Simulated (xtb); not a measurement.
xtb input (GFN2-xTB):

```bash
xtb mol.xyz --gfn 2 --sp --chrg 0 --uhf 2
```
mol.xyz:
```
14

C      0.69937568     1.82728426     0.00054562
C      0.70156397     0.30144699     0.00086227
C     -0.70156397    -0.30144699    -0.00086227
C     -0.69937568    -1.82728426    -0.00054562
H      1.71402131     2.22985319     0.00179956
H     -1.71402131    -2.22985319    -0.00179956
H      0.18459666     2.21933891     0.88117291
H      0.18691897     2.21897643    -0.88159613
H     -0.18691897    -2.21897643     0.88159613
H     -0.18459666    -2.21933891    -0.88117291
H      1.25015028    -0.06514793    -0.87321431
H      1.24784513    -0.06478813     0.87653194
H     -1.24784513     0.06478813    -0.87653194
H     -1.25015028     0.06514793     0.87321431
```

End of the output:

```
    11   1 H    0.947 --     2 C    0.848
    12   1 H    0.947 --     2 C    0.848
    13   1 H    0.947 --     3 C    0.848
    14   1 H    0.947 --     3 C    0.848
 ---------------------------------------------------------------------------

Topologies differ in total number of bonds
Writing topology from bond orders to xtbtopo.mol

molecular dipole:
                 x           y           z       tot (Debye)
 q only:        0.000       0.000       0.000
   full:        0.000       0.000       0.000       0.000
molecular quadrupole (traceless):
                xx          xy          yy          xz          yz          zz
 q only:        0.711      -2.389      -2.138      -0.000      -0.002       1.427
  q+dip:        0.904      -4.514      -3.618      -0.001      -0.005       2.714
Note: The following floating-point exceptions are signalling: IEEE_UNDERFLOW_FLAG IEEE_DENORMAL
normal termination of xtb
   full:        0.584      -3.299      -2.642      -0.001      -0.003       2.058

           -------------------------------------------------
          | TOTAL ENERGY              -13.165914730489 Eh   |
          | GRADIENT NORM               0.221900638321 Eh/α |
          | HOMO-LUMO GAP               0.936144046451 eV   |
           -------------------------------------------------

------------------------------------------------------------------------
------------------------------------------------------------------------
 total:
 SCF:
```
